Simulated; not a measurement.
Cartesian coordinates (Å):
```xyz
10

C      2.2317    -0.4578    -0.1973
C      1.1594     0.0680    -0.1630
C     -0.1611     0.6829    -0.1138
C     -1.2669    -0.3150     0.2253
H      3.1871    -0.9215    -0.2294
H     -0.3673     1.1531    -1.0778
H     -0.1477     1.4882     0.6239
H     -1.0897    -0.7727     1.1978
H     -1.3109    -1.1106    -0.5174
H     -2.2347     0.1853     0.2516
```
Charge 0, spin multiplicity 1.

The numbers are results of frozen-core CCSD(T)/cc-pVQZ // CAM-B3LYP-D3(BJ)/def2-TZVP run with an electronic-structure code, not measurements.

```
Item                           Result
----------------------  -------------
HF energy               -154.96660 Ha
MP2 correlation energy    -0.69498 Ha
```

Problem. Estimate the CCSD correlation energy, the (T) correction, the total energy and the T1 diagnostic.

Solution. 
| Property | Value |
|---|---|
| CCSD correlation energy | -0.71890 Ha |
| (T) correction | -0.03359 Ha |
| CCSD(T) total energy | -155.71909 Ha |
| T1 diagnostic | 0.011 |
